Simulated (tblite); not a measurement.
Species: C₆H₉ (doublet state).
Bonds: C1–C2, C2–C3 (double), C3–C4 (double), C2–C5, C5–C6. Hydrogens: H7, H8 on C1; H9, H10 on C4; H11, H12 on C5; H13, H14, H15 on C6.

The geometry is computed with GFN2-xTB (gas phase). This method treats the open shell by occupation alone, without spin polarisation.

Entries marked ? are missing. Bonds in one row agree within 0.01 Å.

| coordinate | value |
| --- | --- |
| C1–C2 | ? |
| C2=C3 | ? |
| C3=C4 | 1.288 Å |
| C2–C5 | 1.515 Å |
| C5–C6 | ? |
| C1–H7 | 1.074 Å |
| C1–H8 | 1.074 Å |
| C4–H9 | 1.084 Å |
| C4–H10 | 1.084 Å |
| C5–H11, C5–H12 | 1.092 Å |
| C6–H13, C6–H14, C6–H15 | 1.088 Å |
| C1–C2–C3 | ? |
| C1–C2–C5 | 119.8° |
| C3–C2–C5 | 117.6° |
| C2–C3–C4 | ? |
| C2–C5–C6 | ? |

Problem. Estimate the withheld lengths and angles.

Solution. 
- C1–C2 = 1.377 Å, drawn single in one of several resonance forms (ends: carbon bonded to C and 2 H; carbon bonded to 3 C); 0.08 Å below the sum of covalent radii, 1.46 Å.
- C2=C3 = 1.350 Å, drawn double in one of several resonance forms (ends: carbon bonded to 3 C; carbon bonded to 2 C); 0.07 Å below the sum of covalent radii, 1.42 Å.
- C5–C6 = 1.528 Å, drawn single (ends: carbon bonded to 2 C and 2 H; carbon bonded to C and 3 H); 0.01 Å above the sum of covalent radii, 1.52 Å.
- C1–C2–C3 = 122.5°, at the carbon bonded to 3 C; the outer atoms are 2.391 Å apart.
- C2–C3–C4 = 178.9°, at the carbon bonded to 2 C; the outer atoms are 2.638 Å apart.
- C2–C5–C6 = 110.4°, at the carbon bonded to 2 C and 2 H; the outer atoms are 2.498 Å apart.

Radii are Cordero's, carbon taken as 0.76, 0.73 or 0.69 Å for four, three, and two or fewer neighbours.

Its GFN2-xTB frequencies are all real (lowest 38 cm⁻¹). Torsions: H–C1–C2–C3 0° and 180°, C1–C2–C5–C6 87°. 3 starts were optimised and ended at 0.00, 0.01 and 0.48 kcal/mol (GFN2-xTB); the lowest of these is shown.

Hardware: an Arm Neoverse V1 with one thread (shared host). Cost: 0.55 s wall. These figures are those of the optimisation.

One conformer stands for the species.
